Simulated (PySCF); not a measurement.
Predicted microwave data (PBE0/def2-SVPD in PySCF (dipole) on a GFN2-xTB geometry, gas phase) for one isomer of C6H8:

```
Rotational constants : A = 7606, B = 2004, C = 1709 MHz
Dipole components    : |μa| = 0.85 D, |μb| = 0.02 D, |μc| = 0.13 D
Inertial defect      : -22.87 u·Å²
κ                    : -0.90
```

Question: Which candidate fits, each taken in the one conformer that was computed?
A. `[CH2:1]=[CH:2][CH2:3][C:4]#[C:5][CH3:6]` with C1–C2–C3–C4 -119°
B. `[CH:1]#[C:2]/[CH:3]=[CH:4]\[CH2:5][CH3:6]` with C3–C4–C5–C6 122°
C. `[CH:1]#[C:2][CH2:3][C:4](=[CH2:5])[CH3:6]` with C2–C3–C4–C5 -111°
D. `C#C[C@@H]1C[C@@H]1C`

Answer: B. It is C#C/C=C\CC, an asymmetric top, point group C1. The candidates at the same level (rigid rotor, commonest isotopes):

| SMILES | A (MHz) | B (MHz) | C (MHz) | μa (D) | μb (D) | μc (D) | Δ (u·Å²) | point group | rotor |
| --- | --- | --- | --- | --- | --- | --- | --- | --- | --- |
| C#CCC(=C)C | 6482 | 2373 | 2057 | 0.38 | 0.19 | 0.38 | -45.30 | C1 | asymmetric top |
| C#C[C@@H]1C[C@@H]1C | 6090 | 2931 | 2284 | 0.98 | 0.16 | 0.07 | -34.11 | C1 | asymmetric top |
| C#C/C=C\CC | 7606 | 2004 | 1709 | 0.85 | 0.02 | 0.13 | -22.87 | C1 | asymmetric top |
| C=CCC#CC | 12484 | 1435 | 1357 | 0.37 | 0.02 | 0.05 | -20.40 | C1 | near-prolate asymmetric top |

`C#C[C@@H]1C[C@@H]1C` has B 46 % too high; `C#CCC(=C)C` has C 20 % too high; `C=CCC#CC` has A 64 % too high. No structure here is proved a minimum.

Cost: 4 timed runs behind this (TDDFT PBE0/def2-SVPD; inputs of 14 atoms) took 18 to 25 s of wall time each, on one thread of Intel Xeon Platinum 8488C or Intel Xeon at 2.6 GHz (where recorded). Some hosts were shared, so the times are rough.
